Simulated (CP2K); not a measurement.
# PH3 (phosphine): MPW1K/TZV2P-MOLOPT-PBE0-GTH (core potential, admm exchange PBEX, admm type ADMMP, ngrids 4)

What is the vertical ionisation energy of PH3 (phosphine) at MPW1K/TZV2P-MOLOPT-PBE0-GTH (core potential, admm exchange PBEX, admm type ADMMP, ngrids 4)? 

The calculation is run with CP2K 2026.2.

### 1 The structure to begin with

PH3 has 4 atoms, charge 0, and is taken as a singlet. SMILES: `P`. Geometry: relaxed at PBE0-D4/def2-TZVP.

Bond lengths: P1–H2 1.420 Å, P1–H3 1.420 Å, P1–H4 1.420 Å. Angles: H2–P1–H3 93.1°, H2–P1–H4 93.1°, H3–P1–H4 93.1°.

### 2 A single-point energy at MPW1K/TZV2P-MOLOPT-PBE0-GTH (core potential, admm exchange PBEX, admm type ADMMP, ngrids 4)

mol.inp

```
&GLOBAL
  PROJECT_NAME mol
  RUN_TYPE ENERGY
  PRINT_LEVEL MEDIUM
&END GLOBAL

&FORCE_EVAL
  METHOD QUICKSTEP
  &DFT
    BASIS_SET_FILE_NAME BASIS_MOLOPT_UZH
    BASIS_SET_FILE_NAME BASIS_ADMM
    POTENTIAL_FILE_NAME POTENTIAL_UZH
    &QS
      METHOD GAPW_XC
      EPS_DEFAULT 1.0E-10
    &END QS
    &MGRID
      CUTOFF 320
      REL_CUTOFF 50
      NGRIDS 4
    &END MGRID
    &POISSON
      PERIODIC NONE
      POISSON_SOLVER MULTIPOLE
    &END POISSON
    &SCF
      SCF_GUESS ATOMIC
      EPS_SCF 1.0E-06
      MAX_SCF 100
      ADDED_MOS 10
      &DIAGONALIZATION
        ALGORITHM STANDARD
      &END DIAGONALIZATION
      &MIXING
        METHOD DIRECT_P_MIXING
        ALPHA 0.4
      &END MIXING
    &END SCF
    &XC
      &XC_FUNCTIONAL
        &HYB_GGA_XC_MPW1K
        &END HYB_GGA_XC_MPW1K
      &END XC_FUNCTIONAL
      &HF
        FRACTION 0.428
        &SCREENING
          EPS_SCHWARZ 1.0E-09
        &END SCREENING
        &MEMORY
          MAX_MEMORY 1050
        &END MEMORY
      &END HF
    &END XC
    &AUXILIARY_DENSITY_MATRIX_METHOD
      ADMM_TYPE ADMMP
      EXCH_CORRECTION_FUNC PBEX
    &END AUXILIARY_DENSITY_MATRIX_METHOD
    &PRINT
      &MOMENTS
        PERIODIC F
        REFERENCE COM
        MAX_MOMENT 1
      &END MOMENTS
      &MO ON
        ENERGIES T
        OCCUPATION_NUMBERS T
        NDIGITS 6
        &EACH
          QS_SCF 0
        &END EACH
        ADD_LAST NUMERIC
      &END MO
      &HIRSHFELD OFF
      &END HIRSHFELD
    &END PRINT
  &END DFT
  &SUBSYS
    &CELL
      ABC 8.6 8.7 8.7
      PERIODIC NONE
    &END CELL
    &COORD
      P      0.346000    -0.326500    -0.332800
      H      0.630900    -0.034000     1.027000
      H     -1.005500    -0.663000    -0.057200
      H      0.028700     1.023500    -0.636900
    &END COORD
    &TOPOLOGY
      &CENTER_COORDINATES
      &END CENTER_COORDINATES
    &END TOPOLOGY
    &KIND P
      BASIS_SET ORB TZV2P-MOLOPT-PBE0-GTH-q5
      BASIS_SET AUX_FIT cFIT3
      POTENTIAL GTH-PBE0-q5
    &END KIND
    &KIND H
      BASIS_SET ORB TZV2P-MOLOPT-PBE0-GTH-q1
      BASIS_SET AUX_FIT cFIT3
      POTENTIAL GTH-PBE0-q1
    &END KIND
  &END SUBSYS
&END FORCE_EVAL
```

The run is started by

```bash
$ OMP_NUM_THREADS=1 cp2k.psmp mol.inp > mol.out
```

The program printed:

```text
CP2K| version string:                                       CP2K version 2026.2
[...]
 GLOBAL| Method name                                                        CP2K
[...]
 GLOBAL| Run type                                                         ENERGY
[...]
 DFT| Spin restricted Kohn-Sham (RKS) calculation                            RKS
 DFT| Multiplicity                                                             1
[...]
 DFT| Charge                                                                   0
[...]
 FUNCTIONAL| HYB_GGA_XC_MPW1K:
[...]
 QS| Method:                                                             GAPW_XC
[...]
 QS| Density cutoff [a.u.]:                                                160.0
[...]
 QS| Relative density cutoff [a.u.]:                                        25.0
[...]
                             - Atoms:                                          4
[...]
                             - Spherical basis functions:                     71
[...]
 Number of electrons:                                                          8
[...]
     1 P_Mix/Diag. 0.40E+00    1.5     2.02937520        -7.2056779430 -7.21E+00
[...]
    14 DIIS/Diag.  0.27E-06    1.5     0.00000047        -8.3697035469 -2.79E-12
  *** SCF run converged in    14 steps ***
[...]
  Overlap energy of the core charge distribution:               0.00000002605379
  Self energy of the core charge distribution:                -21.35055622929858
  Core Hamiltonian energy:                                      5.00472150800935
  Hartree energy:                                              10.68425802508780
  Exchange-correlation energy:                                 -1.62269031601926
  Hartree-Fock Exchange energy:                                -1.04796170648239
[...]
                     Mulliken Population Analysis
 #  Atom  Element  Kind  Atomic population                           Net charge
       1     P        1          4.996482                              0.003518
       2     H        2          1.001213                             -0.001213
       3     H        2          1.001081                             -0.001081
       4     H        2          1.001224                             -0.001224
 # Total charge                              8.000000                 -0.000000
[...]
  Dipole moment [Debye]
    X= -0.5219862E+00 Y=  0.4914633E+00 Z=  0.5009786E+00  Total=      0.8746344
 ENERGY| Total FORCE_EVAL ( QS ) energy [hartree]             -8.369703546932721
[...]
```

It took 22 s on 1 thread of Arm Neoverse V2, shared host; peak memory 0.54 GiB.

### 3 The doublet cation at the same level

run.inp

```
&FORCE_EVAL
  METHOD QUICKSTEP
  &DFT
    BASIS_SET_FILE_NAME BASIS_MOLOPT_UZH
    BASIS_SET_FILE_NAME BASIS_ADMM
    POTENTIAL_FILE_NAME POTENTIAL_UZH
    CHARGE 1
    MULTIPLICITY 2
    UKS T
    &QS
      METHOD GAPW_XC
      EPS_DEFAULT 1.0E-10
    &END QS
    &MGRID
      CUTOFF 320
      REL_CUTOFF 50
      NGRIDS 4
    &END MGRID
    &POISSON
      PERIODIC NONE
      POISSON_SOLVER MULTIPOLE
    &END POISSON
    &SCF
      SCF_GUESS ATOMIC
      EPS_SCF 1.0E-06
      MAX_SCF 60
      ADDED_MOS 3
      &DIAGONALIZATION
        ALGORITHM STANDARD
      &END DIAGONALIZATION
      &MIXING
        METHOD DIRECT_P_MIXING
        ALPHA 0.4
      &END MIXING
    &END SCF
    &XC
      &XC_FUNCTIONAL
        &HYB_GGA_XC_MPW1K
        &END HYB_GGA_XC_MPW1K
      &END XC_FUNCTIONAL
      &HF
        FRACTION 0.428
        &SCREENING
          EPS_SCHWARZ 1.0E-09
          SCREEN_ON_INITIAL_P F
        &END SCREENING
        &INTERACTION_POTENTIAL
          POTENTIAL_TYPE COULOMB
        &END INTERACTION_POTENTIAL
        &MEMORY
          MAX_MEMORY 1050
        &END MEMORY
      &END HF
    &END XC
    &AUXILIARY_DENSITY_MATRIX_METHOD
      ADMM_TYPE ADMMP
      EXCH_CORRECTION_FUNC PBEX
    &END AUXILIARY_DENSITY_MATRIX_METHOD
    &PRINT
      &MOMENTS
        PERIODIC F
        REFERENCE COM
        MAX_MOMENT 1
      &END MOMENTS
      &MO ON
        ENERGIES T
        OCCUPATION_NUMBERS T
        NDIGITS 6
        &EACH
          QS_SCF 0
        &END EACH
        ADD_LAST NUMERIC
      &END MO
      &HIRSHFELD OFF
      &END HIRSHFELD
    &END PRINT
  &END DFT
  &SUBSYS
    &CELL
      ABC [angstrom] 8.6 8.7 8.7
      PERIODIC NONE
    &END CELL
    &COORD
      P      0.346000    -0.326500    -0.332800
      H      0.630900    -0.034000     1.027000
      H     -1.005500    -0.663000    -0.057200
      H      0.028700     1.023500    -0.636900
    &END COORD
    &TOPOLOGY
      &CENTER_COORDINATES
      &END CENTER_COORDINATES
    &END TOPOLOGY
    &KIND P
      BASIS_SET ORB TZV2P-MOLOPT-PBE0-GTH-q5
      BASIS_SET AUX_FIT cFIT3
      POTENTIAL GTH-PBE0-q5
    &END KIND
    &KIND H
      BASIS_SET ORB TZV2P-MOLOPT-PBE0-GTH-q1
      BASIS_SET AUX_FIT cFIT3
      POTENTIAL GTH-PBE0-q1
    &END KIND
  &END SUBSYS
&END FORCE_EVAL

&GLOBAL
  PROJECT_NAME run
  RUN_TYPE ENERGY
  PRINT_LEVEL MEDIUM
&END GLOBAL
```

The run is started by

```bash
$ OMP_NUM_THREADS=1 cp2k.psmp -i run.inp -o run.out
```

The program printed:

```text
CP2K| version string:                                       CP2K version 2026.2
[...]
 GLOBAL| Method name                                                        CP2K
[...]
 GLOBAL| Run type                                                         ENERGY
[...]
 DFT| Spin unrestricted (spin-polarized) Kohn-Sham calculation               UKS
 DFT| Multiplicity                                                             2
[...]
 DFT| Charge                                                                   1
[...]
 FUNCTIONAL| HYB_GGA_XC_MPW1K:
[...]
 QS| Method:                                                             GAPW_XC
[...]
 QS| Density cutoff [a.u.]:                                                160.0
[...]
 QS| Relative density cutoff [a.u.]:                                        25.0
[...]
                             - Atoms:                                          4
[...]
                             - Spherical basis functions:                     71
[...]
 Number of electrons:                                                          4
[...]
     1 P_Mix/Diag. 0.40E+00    3.2     1.03922629        -6.7112009943 -6.71E+00
[...]
    20 DIIS/Diag.  0.51E-06    3.3     0.00000092        -7.9810053831 -7.90E-12
  *** SCF run converged in    20 steps ***
[...]
  Overlap energy of the core charge distribution:               0.00000002605379
  Self energy of the core charge distribution:                -21.35055622929858
  Core Hamiltonian energy:                                      4.73274842637557
  Hartree energy:                                              11.06562377502150
  Exchange-correlation energy:                                 -1.45756291660690
  Hartree-Fock Exchange energy:                                -0.93598857233856
[...]
  Ideal and single determinant S**2 :                    0.750000       0.753287
[...]
                     Mulliken Population Analysis
 #  Atom  Element  Kind  Atomic population (alpha,beta) Net charge  Spin moment
       1     P        1         2.641780     1.734972     0.623248     0.906808
       2     H        2         0.452740     0.421626     0.125634     0.031114
       3     H        2         0.452746     0.421777     0.125477     0.030969
       4     H        2         0.452734     0.421625     0.125641     0.031108
 # Total charge and spin        4.000000     3.000000     1.000000     1.000000
[...]
  Dipole moment [Debye]
    X= -0.3432462E+00 Y=  0.3220501E+00 Z=  0.3290231E+00  Total=      0.5742738
 ENERGY| Total FORCE_EVAL ( QS ) energy [hartree]             -7.981005383077957
[...]
```

Run time: 68 s. Hardware: 1 thread of Arm Neoverse V2, shared host; peak memory 0.7 GiB.

### 4 Results

At MPW1K/TZV2P-MOLOPT-PBE0-GTH (core potential, admm exchange PBEX, admm type ADMMP, ngrids 4):

```
                                          quantity        value
                         singlet PH3: total energy  -8.36970 Eh
                        singlet PH3: dipole moment       0.87 D
                          singlet PH3: HOMO energy     -8.81 eV
                          singlet PH3: LUMO energy      1.64 eV
                        singlet PH3: HOMO–LUMO gap     10.45 eV
                      doublet cation: total energy  -7.98101 Eh
doublet cation: HOMO energy (highest over α and β)    -18.78 eV
 doublet cation: LUMO energy (lowest over α and β)    -12.20 eV
                              doublet cation: ⟨S²⟩        0.753
vertical ionisation energy (to the doublet cation)    10.577 eV
```

In words: The vertical ionisation energy comes to 10.58 eV (244 kcal/mol). −ε(HOMO) before ionisation, 8.81 eV, is 1.77 eV below this ionisation energy.
